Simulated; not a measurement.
Bulk modulus (GPa) of 48 elemental solids other than molecular ones, computed with PBE (PAW) and with LDA (plane waves, PAW). The set holds measured phases with no doubt noted on the run or the magnetic state but for the caveats below. 49 more of the class have both values but aren't in it, for one of these reasons: built or high-temperature cells, doubts on the run or the magnetic state, unlike cells, values of zero, layered or molecular crystals. Solids without a value at one level (not run, failed, or a magnetic order lost), or held back for tests, aren't counted.

Every twentieth of the way through the set, in order of the shift (worked out from unrounded values):

| solid | PBE | LDA | shift (%) |
|---|---|---|---|
| hcp Be | 123 | 131 | +6.8 |
| fcc Al | 76.9 | 83.2 | +8.2 |
| diamond-structure Si | 88.7 | 96.4 | +8.7 |
| fcc Ca | 17.4 | 19.1 | +10.0 |
| bcc W | 303 | 335 | +10.6 |
| hcp Os | 397 | 448 | +12.8 |
| bcc Nb | 169 | 191 | +13.1 |
| hcp Ti | 112 | 127 | +13.2 |
| hcp Tc | 300 | 343 | +14.6 |
| bcc Ba | 8.70 | 10.2 | +16.9 |
| hcp Lu | 46.4 | 54.9 | +18.1 |
| fcc Sr | 11.6 | 14.0 | +20 |
| fcc Rh | 257 | 318 | +24 |
| bcc K | 3.58 | 4.48 | +25 |
| grey tin (α-Sn) | 35.1 | 44.3 | +26 |
| hcp Co | 215 | 273 | +27 |
| fcc Pb | 39.2 | 52.2 | +33 |
| fcc Pd | 168 | 227 | +35 |
| fcc Au | 139 | 194 | +39 |
| fcc Ag | 91.5 | 139 | +52 |
| hcp Cd | 38.4 | 63.3 | +65 |

The shift from PBE to LDA has a median of +17.9 %, and eight in ten lie between +8.6 % and +39 %; LDA is the larger in 48 of 48. Each level is at its own cell, so the shift holds the change of volume too.

The program's runs of these crystals have no spin polarisation, but for bcc Fe, hcp Co, fcc Ni.

Density-functional runs with spin start from parallel moments for bcc Fe, parallel moments for hcp Co, parallel moments for fcc Ni.

Spin–orbit coupling is left out, also for the solids with elements from indium on (bcc Ta, body-centred tetragonal In, fcc Pt, hcp Os, bcc Ba, white tin (β-Sn), grey tin (α-Sn), double-hcp La, bcc W, hcp Tl and 7 more); its size isn't shown.

Each level is taken at its own relaxed cell. Caveats: the cell is over a tenth larger than the published one (PBE: hcp Tl, whose volume this functional is known to overestimate); the gap of the solid is closed in this run (diamond-structure Ge). The program's density-functional and Hartree–Fock values are scalar-relativistic unless marked +SOC, with PAW data made under PBE.
